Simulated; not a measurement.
LuBrO:
```
LuBrO
1.0
    3.74817     0.00000     0.00000
    0.00000     3.74817     0.00000
    0.00000     0.00000     8.43610
Lu Br O
2 2 2
Direct
  0.00000   0.50000   0.36891
  0.50000   0.00000   0.63109
  0.50000   0.00000   0.17430
  0.00000   0.50000   0.82570
  0.00000   0.00000   0.50000
  0.50000   0.50000   0.50000
```

Plane-wave PAW r²SCAN+D4 gives a gap of 4.84 eV without spin–orbit coupling, maximum at Γ, minimum at Γ.

Question: What happens when spin–orbit coupling is switched on?

Answer: The gap shrinks by 0.12 eV, to 4.72 eV; maximum at Γ, minimum at Γ.

Question: Give the electron effective mass with spin–orbit coupling.

Answer: 0.40, 0.40, 3.3 mₑ (principal values).

Question: Give the hole effective mass with spin–orbit coupling.

Answer: 0.46, 1.4, 1.4 mₑ (principal values).

Space group P4/nmm. A phase with this formula and space group has been measured at room temperature (as given in COD 2214421: Acta Crystallographica Section E 63, i156 (2007)). The cell was relaxed with r²SCAN+D4 under the symmetry of its start; whether a distortion lowers the energy is not shown.

Potentials: the later of the program's two PAW sets.
